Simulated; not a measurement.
Compare A (`CC1=CN1`) with its isomer B (`CC1C=N1`).

Computed with an electronic-structure code on PBE0-D4/def2-TZVP structures; ΔE is electronic, products minus reactants. CCSD(T)/CBS is the MP2 limit (def2-TZVPP, def2-QZVPP) plus CCSD(T) − MP2 in def2-TZVPP, frozen cores. Functionals use def2-TZVPP.

(1) Which is lower in electronic energy at CCSD(T)/CBS, and by how much? (An estimate is asked.)

(2) Give E(B) − E(A) in kJ/mol with CCSD/def2-TZVPP, PBE0-D4, PBE-D4, HF/def2-TZVPP, MP2/def2-TZVPP, r2SCAN-D4, BLYP-D4. (An estimate is asked.)

(3) Does the order hold for the free energy at 298.15 K (harmonic terms from PBE0-D4)? (An estimate is asked.)

Largest T1 diagnostic: 0.011.

## Answers

(1) The calculation gave: B, by 120.5 kJ/mol.

(2) The program gave: CCSD/def2-TZVPP -126.8, PBE0-D4 -118.5, PBE-D4 -114.0, HF/def2-TZVPP -133.4, MP2/def2-TZVPP -126.8, r2SCAN-D4 -120.5, BLYP-D4 -114.8. None reverses the order clearly.

(3) The program gave: Yes: G(B) − G(A) = -117.9 kJ/mol.

Leaving LDA and LC-ωPBE aside and taking each functional with its dispersion term where it has one, the values, not all of them listed here, spread over 11.4 kJ/mol, from ωB97X-V to PBE-D4. LDA lies +4.5 kJ/mol from PBE without D4. In def2-TZVPP, CCSD(T) changes the Hartree–Fock value by +7.7 kJ/mol (the triples alone add +1.1 kJ/mol) and MP2 changes it by +6.5 kJ/mol.

Wall times of runs on species here (9 atoms): BLYP-D4/def2-TZVPP single point (2 runs), 1.9 to 9.1 s each; PBE0-D4/def2-TZVPP single point (2 runs), 2.6 to 11 s each; MP2/def2-QZVPP single point (2 runs), 19 to 48 s each; PBE0-D4/def2-TZVP vibrational analysis (2 runs), 97 s to 4.6 min each. They ran on 2 threads of Arm Neoverse V1 or Intel Xeon at 2.5 GHz. The hosts were shared, so the times are rough. The program was a development build.
